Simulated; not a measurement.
A made-up structure of C₃H₃O (charge +1), singlet:

```tsv
atom	x (Å)	y (Å)	z (Å)
C1	1.7505	-0.3208	0.0008
C2	-0.5587	0.1063	0.0059
C3	0.7187	0.1961	0.5226
O4	-1.6980	0.0650	-0.3929
H5	-2.6102	0.0268	-0.7206
H6	0.9115	0.7413	1.4476
H7	1.5695	-0.8520	-0.8985
```

It is relaxed with PBE-D4/def2-SVP and then PBE0-D4/def2-TZVP. Atoms count as bonded within 1.22 times the sum of their covalent radii (H–H: 0.88 Å). The end point is not checked to be a true minimum.

Task: Does its bonding change? (Judge from chemistry; the calculation decides.)

Result: By the calculation: Yes. Formed: C1–C2; broken: none.

Where it ends: The first stage lowers the energy by 5.55 eV in 15 steps. It ends as C₃H₃O ([OH][C]1[CH][CH]1), total charge +1:
C1  (0.839, -0.364, -0.353)
C2  (-0.410, 0.073, 0.006)
C3  (0.682, 0.369, 0.773)
O4  (-1.664, 0.193, -0.142)
H5  (-2.008, -0.248, -0.938)
H6  (1.136, 0.835, 1.637)
H7  (1.508, -0.895, -1.018)
(Å)

Labels in which every atom is bracketed show which atoms are joined, not bond orders.

For scale, one of the runs: PBE0-D4/def2-TZVP relaxation, 142 basis functions, launched by `dft run in.yaml --threads 2 --pin off --events-out ev --progress --plain --max-ram 4352MiB`. Hardware: 2 CPU threads of an Arm Neoverse V1, shared host. Wall time about 16 s.
